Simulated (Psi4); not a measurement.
# C2H5O− (ethanolate), step by step

Wanted: a geometry optimisation (BP86/6-31G*), then the harmonic vibrations, then the vertical excitations (TDA-BP86/6-31G*) of C2H5O− (ethanolate). 

Program for the calculation: Psi4 1.11.

### Step 1. The system as given

The species is C2H5O− (8 atoms), meant as a singlet with charge -1. SMILES: `CC[O-]`. The coordinates come from a GFN2-xTB relaxation. The run starts from this shape.

Bond lengths: C1–C2 1.579 Å, C2–O3 1.295 Å, C1–H4 1.094 Å, C1–H5 1.090 Å, C1–H6 1.090 Å, C2–H7 1.162 Å, C2–H8 1.162 Å. Some angles: C1–C2–O3 116.1°, C1–C2–H7 103.6°, C1–C2–H8 103.6°, O3–C2–H7 114.7°, O3–C2–H8 114.7°, C2–C1–H4 111.2°, C2–C1–H5 109.6°, C2–C1–H6 109.6°, H7–C2–H8 102.5°, H4–C1–H5 109.1°.

### Step 2. A geometry optimisation at BP86/6-31G(d) (density fitting, Cartesian functions) (run 1)

Contents of job.dat:

```
memory 1600 mb

molecule mol {
  -1 1
  C
  C 1 1.578858
  O 2 1.295146 1 116.11659
  H 1 1.09393 2 111.20336 3 -179.68008
  H 1 1.089575 4 109.06556 2 120.92825
  H 1 1.089663 5 108.3195 4 -118.60433
  H 2 1.161761 3 114.68554 1 120.91288
  H 2 1.161605 7 102.52978 3 -124.91923
  symmetry c1
}

set basis 6-31G*
set geom_maxiter 60

optimize("bp86")
print_variables()
```

On the command line:

```console
$ psi4 -n 1 job.dat job.out
```

job.out:

```text
[...]
  Running in c1 symmetry.
[...]
  Nuclear repulsion =   74.340913790709052
[...]
  Multiplicity = 1
[...]
  Nalpha       = 13
  Nbeta        = 13
[...]
    Number of basis functions: 55
[...]
   @DF-RKS iter   1:  -153.85920695222481    8.90108e-03   1.88214e-02 DIIS/ADIIS
[...]
   @DF-RKS iter   7:  -154.39741213333332   -6.82121e-13   8.09090e-09 DIIS
[...]
    Orbital Energies [Eh]
    ---------------------
    Doubly Occupied:
       1A    -18.432542     2A     -9.712305     3A     -9.695365
       4A     -0.584791     5A     -0.424195     6A     -0.278383
       7A     -0.166369     8A     -0.154515     9A     -0.094573
      10A     -0.078783    11A     -0.048627    12A      0.102293
      13A      0.104988
[...]
  @DF-RKS Final Energy:  -154.39741213333332
   => Energetics <=
    Nuclear Repulsion Energy =             73.5982218206315224
    One-Electron Energy =                -361.6476286630010009
    Two-Electron Energy =                 155.1544506105317680
    DFT Exchange-Correlation Energy =     -21.5024559014956012
    Empirical Dispersion Energy =           0.0000000000000000
    VV10 Nonlocal Energy =                  0.0000000000000000
    Total Energy =                       -154.3974121333333187
[...]
 Multipole Moments:
 ------------------------------------------------------------------------------------
     Multipole            Electronic (a.u.)      Nuclear  (a.u.)        Total (a.u.)
 ------------------------------------------------------------------------------------
 L = 1.  Multiply by 2.5417464519 to convert [e a0] to [Debye]
 Dipole X            :         -0.0002697            0.0002021           -0.0000675
 Dipole Y            :         -2.7357672            3.1073581            0.3715909
 Dipole Z            :          2.5674718           -3.4526383           -0.8851665
 Magnitude           :                                                    0.9599997
[...]
  -Total Gradient:
     Atom            X                  Y                   Z
    ------   -----------------  -----------------  -----------------
       1        0.000012937132     0.000068767943     0.000040250780
       2       -0.000043522396    -0.000262880442     0.000090590049
       3        0.000020117457     0.000166585181    -0.000057623430
       4        0.000002197668     0.000012156303    -0.000029766364
       5       -0.000001071692    -0.000005393400    -0.000015415701
       6        0.000004417040    -0.000009185084    -0.000028735454
       7       -0.000011010533     0.000025461726    -0.000008067636
       8        0.000015954660     0.000006883202    -0.000016122335
[...]
```

The script printed:

```text
Optimizer: Optimization complete!
```

Wall time 36 s (1 thread of AMD EPYC 7R43 (Zen 3), shared host); peak memory 0.5 GiB.

Step by step:

| step | energy from the first frame kept (eV) | largest force (eV/Å) |
| --- | --- | --- |
| 0 | 0.0000 | 1.3905 |
| 1 | -0.0646 | 0.1908 |
| 2 | -0.0669 | 0.1038 |
| 3 | -0.0672 | 0.0270 |
| 4 | -0.0673 | 0.0145 |

After the run. Bond lengths: C1–C2 1.580 Å, C2–O3 1.315 Å, C1–H4 1.119 Å, C1–H5 1.111 Å, C1–H6 1.111 Å, C2–H7 1.177 Å, C2–H8 1.177 Å. Some angles: C1–C2–O3 114.6°, C1–C2–H7 102.5°, C1–C2–H8 102.5°, O3–C2–H7 117.4°, O3–C2–H8 117.4°, C2–C1–H4 114.1°, C2–C1–H5 109.4°, C2–C1–H6 109.4°, H7–C2–H8 99.9°, H4–C1–H5 108.5°.

### Step 3. Vibrational wavenumbers at BP86/6-31G(d) (density fitting, Cartesian functions) (run 2)

Contents of input.dat:

```
memory 1600 mb

molecule {
  -1 1
  C
  C 1 1.580235
  O 2 1.31498 1 114.62833
  H 1 1.118891 2 114.07507 3 -179.98718
  H 1 1.111074 4 108.46533 2 122.22677
  H 1 1.111081 5 106.71482 4 -116.67403
  H 2 1.177082 3 117.42802 1 120.40756
  H 2 1.177079 7 99.92537 3 -128.13149
  units angstrom
  symmetry c1
}

set basis 6-31G*
set reference rks
set t 400.0
set rotational_symmetry_number 1

freq("bp86")
print_variables()
```

On the command line:

```console
$ psi4 -n 1 input.dat output.dat
```

output.dat:

```text
[...]
  Running in c1 symmetry.
[...]
  Nuclear repulsion =   73.598218299880216
[...]
  Multiplicity = 1
[...]
  Nalpha       = 13
  Nbeta        = 13
[...]
    Number of basis functions: 55
[...]
   @DF-RKS iter   1:  -153.87071897038368   -5.43554e-02   1.86020e-02 DIIS/ADIIS
[...]
   @DF-RKS iter  12:  -154.39741137836705   -1.56319e-12   4.34840e-09 DIIS
[...]
  @DF-RKS Final Energy:  -154.39741137836705
   => Energetics <=
    Nuclear Repulsion Energy =             73.5982112465342766
    One-Electron Energy =                -361.6476031889927185
    Two-Electron Energy =                 155.1544352584550097
    DFT Exchange-Correlation Energy =     -21.5024546943636068
    Empirical Dispersion Energy =           0.0000000000000000
    VV10 Nonlocal Energy =                  0.0000000000000000
    Total Energy =                       -154.3974113783670532
[...]
  -Total Gradient:
     Atom            X                  Y                   Z
    ------   -----------------  -----------------  -----------------
       1        0.000194887019     0.000068427017     0.000040411406
       2        0.000121137701    -0.000262618439     0.000090218680
       3       -0.000065800519     0.000166384726    -0.000057535119
       4        0.000001608476     0.000012283465    -0.000029791453
       5        0.000003264819     0.000002660595     0.000020349923
       6        0.000008608917    -0.000017028439    -0.000064448746
       7       -0.000145463690     0.000069783568     0.000188418480
       8       -0.000118037447    -0.000037442840    -0.000212535813
[...]
  ==> Harmonic Vibrational Analysis <==
[...]
  Freq [cm^-1]                 297.4483            395.4595            736.7892
[...]
  IR activ [km/mol]             1.2523              6.1123              4.0813
[...]
  Freq [cm^-1]                 748.3518           1015.5739           1158.3009
[...]
  IR activ [km/mol]            20.0108             26.6940             12.1936
[...]
  Freq [cm^-1]                1231.0434           1260.0827           1303.0612
[...]
  IR activ [km/mol]            18.1922             82.4037              2.4288
[...]
  Freq [cm^-1]                1382.5210           1436.3723           1460.0091
[...]
  IR activ [km/mol]            132.4364             0.2194             28.6335
[...]
  Freq [cm^-1]                1515.6928           2139.7102           2291.1757
[...]
  IR activ [km/mol]            125.4324            755.3854            576.2003
[...]
  Freq [cm^-1]                2831.9630           2935.3525           2963.0479
[...]
  IR activ [km/mol]            193.0231            132.5556            128.9359
[...]
```

The script printed:

```text
Warning: used thermodynamics relations inappropriate for low-frequency modes: ['297.4483' '395.4595']
```

Run time: 5.3 min. Hardware: 1 thread of AMD EPYC 7R43 (Zen 3), shared host; peak memory 0.5 GiB.

### Step 4. The vertical excitations at TDA-BP86/6-31G(d) (density fitting, Cartesian functions, save jk yes) (run 3)

Contents of input.dat:

```
memory 1.6 GB

molecule molecule1 {
  -1 1
  C     -0.84874781     1.09662319    -0.49387047
  C      0.89878587    -1.10661984     0.51077029
  O      3.22196415    -0.41689248     1.06040848
  H     -2.82113245     0.49069384    -0.95563450
  H      0.00875510     1.93813902    -2.21577947
  H     -0.94172801     2.62478045     0.94299223
  H      0.63649377    -2.67593345    -1.04365794
  H     -0.32461148    -1.98179736     2.14940473
  units bohr
}

set basis 6-31G*
set save_jk true

from psi4.driver.procrouting.response.scf_response import tdscf_excitations
energy_value, wavefunction = energy("bp86", return_wfn=True)
states = tdscf_excitations(wavefunction, states=6, tda=True)
```

On the command line:

```console
$ psi4 -n 1 input.dat output.dat
```

output.dat:

```text
[...]
  Running in c1 symmetry.
[...]
  Nuclear repulsion =   73.598227497931617
[...]
  Multiplicity = 1
[...]
  Nalpha       = 13
  Nbeta        = 13
[...]
    Number of basis functions: 55
[...]
   @DF-RKS iter   1:  -153.87071886716103   -5.43547e-02   1.86020e-02 DIIS/ADIIS
[...]
   @DF-RKS iter  10:  -154.39741213272768   -5.94392e-09   6.57509e-07 DIIS
[...]
    Orbital Energies [Eh]
    ---------------------
    Doubly Occupied:
       1A    -18.432542     2A     -9.712305     3A     -9.695365
       4A     -0.584790     5A     -0.424195     6A     -0.278382
       7A     -0.166369     8A     -0.154514     9A     -0.094573
      10A     -0.078783    11A     -0.048627    12A      0.102293
      13A      0.104988
[...]
  @DF-RKS Final Energy:  -154.39741213272768
   => Energetics <=
    Nuclear Repulsion Energy =             73.5982274979316173
    One-Electron Energy =                -361.6474224235934685
    Two-Electron Energy =                 155.1542170125507596
    DFT Exchange-Correlation Energy =     -21.5024342196166280
    Empirical Dispersion Energy =           0.0000000000000000
    VV10 Nonlocal Energy =                  0.0000000000000000
    Total Energy =                       -154.3974121327276805
[...]
 Multipole Moments:
 ------------------------------------------------------------------------------------
     Multipole            Electronic (a.u.)      Nuclear  (a.u.)        Total (a.u.)
 ------------------------------------------------------------------------------------
 L = 1.  Multiply by 2.5417464519 to convert [e a0] to [Debye]
 Dipole X            :          3.5822469           -4.3827006           -0.8004537
 Dipole Y            :         -0.1336844            0.5476015            0.4139171
 Dipole Z            :          1.1072488           -1.4382096           -0.3309608
 Magnitude           :                                                    0.9599940
[...]
**********                               WARNING                                **********
**********       The names of excited state variables changed between 1.5       **********
[...]
                                    Excitation Energy         Total Energy        Oscillator Strength             Rotatory Strength
[...]
Excited State    1 (1 A):   0.16753 au   271.97 nm f = 0.0026
[...]
Excited State    3 (1 A):   0.21210 au   214.82 nm f = 0.0257
[...]
Excited State    4 (1 A):   0.21304 au   213.87 nm f = 0.0121
[...]
Excited State    5 (1 A):   0.21931 au   207.76 nm f = 0.0016
[...]
Excited State    6 (1 A):   0.22213 au   205.12 nm f = 0.0556
[...]
```

Run time: 23 s. Hardware: 1 thread of AMD EPYC 7R43 (Zen 3), shared host; peak memory 0.47 GiB.

The roots found:

| excited state | energy (eV) | strength | label |
| --- | --- | --- | --- |
| 1 | 4.559 | 0.0026 | A 1 |
| 2 | 4.901 | 0.0367 | A 1 |
| 3 | 5.772 | 0.0257 | A 1 |
| 4 | 5.797 | 0.0121 | A 1 |
| 5 | 5.968 | 0.0016 | A 1 |
| 6 | 6.044 | 0.0556 | A 1 |

### Step 5. Results

```
                                                                     quantity             value
                                  run 1, BP86/6-31G*: total energy at the end     -154.39741 Eh
                                              run 1, BP86/6-31G*: HOMO energy           2.86 eV
                                              run 1, BP86/6-31G*: LUMO energy           7.37 eV
    run 1, BP86/6-31G*: HOMO–LUMO gap (to an unbound level, set by the basis)           4.52 eV
                               run 2, BP86/6-31G*: lowest harmonic wavenumber          297 cm⁻¹
                              run 2, BP86/6-31G*: highest harmonic wavenumber         2963 cm⁻¹
                                        run 2, BP86/6-31G*: zero-point energy      162.1 kJ/mol
   run 2, BP86/6-31G*: ideal-gas entropy at 400 K (symmetry number 1 as used)  67.4 cal/(mol K)
                    run 3, TDA-BP86/6-31G*: ground-state or mean-field energy     -154.39741 Eh
                run 3, TDA-BP86/6-31G*: HOMO energy (BP86 Kohn–Sham orbitals)           2.86 eV
                run 3, TDA-BP86/6-31G*: LUMO energy (BP86 Kohn–Sham orbitals)           7.37 eV
run 3, TDA-BP86/6-31G*: HOMO–LUMO gap (to an unbound level, set by the basis)           4.52 eV
                             run 3, TDA-BP86/6-31G*: lowest excitation energy           4.56 eV
```

In words: The optimisation (run 1, BP86/6-31G*) took 5 steps and changed the energy by -0.067 eV. The HOMO (run 1, BP86/6-31G*) lies at positive energy, 2.86 eV, as semi-local functionals often give for anions; only total energies tell whether the electron is bound. All 18 modes (run 2, BP86/6-31G*) are real, so the shape is a minimum at this level. The brightest of the 6 transitions from the ground state lies at 6.04 eV (205 nm, f = 0.056); the lowest, at 4.56 eV, has f = 0.003. For an anion, states without diffuse functions may be basis-held continuum. The HOMO (run 3, TDA-BP86/6-31G*) lies at positive energy, 2.86 eV, as semi-local functionals often give for anions: the electron is unbound at this level or held by a compact basis; values depend on the basis.
